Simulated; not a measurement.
Antifluorite Mg2Ge was calculated with r²SCAN50 (PAW).

Output (set-up and result lines):

```
WARN output.stress: scf.exx.energy_threshold = 1e-6 eV is looser than the 3e-8 eV advised for a stress under a hybrid functional (1e-8 eV for each atom of the …
Crystal: 3 atoms, lattice volume = 65.073 Å³
Basis set: ecut = 520 eV, 1807 PW (Γ), exchange–correlation on 108×108×108 points (27 copies of the dense FFT grid, shifted against one another)
Bands: 21, of which v1, the nominal top of the filled ones, is band 17 counted from 1 (16 counted from 0)
Symmetry: 48 space group operations
Space group: Fm-3m (ITA 225), of the structure as read, at distance tolerance 4.0e-5 Å
k-points: 29 of 512
Functional: x = r2scan, c = r2scan; τ floored in thin density (d = 2e-4 eV/Å³), warm-up for x = 0.5 r2scan + 0.5 exact, c = r2scan; τ floored in thin density (d = 2e-4 eV/Å³)
SCF iter   1: F=—  HF=-8156.748500 eV  |F-HF|=—  |Δ(HF+E_count)|=         —  Δρ=6.66e-3  dr2=1.16e-2  dr2_τ=4.12e-3
SCF iter   2: F=—  HF=-8156.770686 eV  |F-HF|=—  |Δ(HF+E_count)|=   2.22e-2  Δρ=1.90e-3  dr2=1.25e-3  dr2_τ=5.53e-5
  ...
Crystal: 3 atoms, lattice volume = 65.073 Å³
Initial density: handed on by an earlier stage of this run
Functional: x = 0.5 r2scan + 0.5 exact, c = r2scan; τ floored in thin density (d = 2e-4 eV/Å³)
Crystal: 3 atoms, lattice volume = 65.073 Å³
Crystal: 3 atoms, lattice volume = 65.073 Å³
SCF iter   3: F=—  HF=-8154.190766 eV  |F-HF|=—  |Δ(HF+E_count)|=  9.31e-10  Δρ=3.08e-7  dr2=1.38e-10  dr2_τ=6.31e-12
SCF iter   4: F=-8154.190766 eV  HF=-8154.190766 eV  |F-HF|=3.46e-11  |Δ(HF+E_count)|=  9.91e-11  Δρ=2.55e-7  dr2=6.10e-11  dr2_τ=4.21e-13
SCF 4 converged in 4 iterations: F = -8154.190766 eV  dr2 = 6.10e-11
Free energy (F): -8154.190766 eV
Internal energy: -8154.190766 eV  (E = F + TS)
E sigma→0 (E₀):  -8154.190766 eV
Fermi energy:    6.804202 eV
--- Forces (eV/Å), atoms counted from 1 ---
  atom   1  Mg    -0.00000000    -0.00000000    -0.00000000
  atom   2  Mg     0.00000000     0.00000000     0.00000000
  atom   3  Ge     0.00000000    -0.00000000    -0.00000000
--- Stress (GPa, compression-positive) ---
       -1.314627       0.000000       0.000000
        0.000000      -1.314627      -0.000000
        0.000000       0.000000      -1.314627
  P = ⅓ Tr σ = -1.3146 GPa (-13.146 kbar)
```

**Question.** Write an input file that could have produced this run (the log leaves some choices open).

**Answer.** Several could match; the one computed here: 
Input:
```yaml
crystal:
  lattice:
    - [0.0, 3.19245, 3.19245]
    - [3.19245, 0.0, 3.19245]
    - [3.19245, 3.19245, 0.0]
  atoms:
    - { symbol: Mg, position: [0.25, 0.25, 0.25] }
    - { symbol: Mg, position: [0.75, 0.75, 0.75] }
    - { symbol: Ge, position: [0.0, 0.0, 0.0] }
basis:
  ecutwfc: 520
  ecutrho_ratio: 4
  xc_grid: 3
kpoints:
  mp_grid: { grid: [8, 8, 8] }
hamiltonian:
  xc: r2scan50
  dispersion: none
  pseudopotentials: { kind: paw }
scf:
  occupations: { method: fermi_dirac, width: 0.01 }
  convergence: { dr2_threshold: 0.0000000003 }
output:
  forces: true
  stress: true
  eigenvalues: true
```

The PAW data were made under PBE.

Note: cell and atoms aren't relaxed at this level (pressure -1.3 GPa).

The program is a quantum-chemistry and plane-wave code.
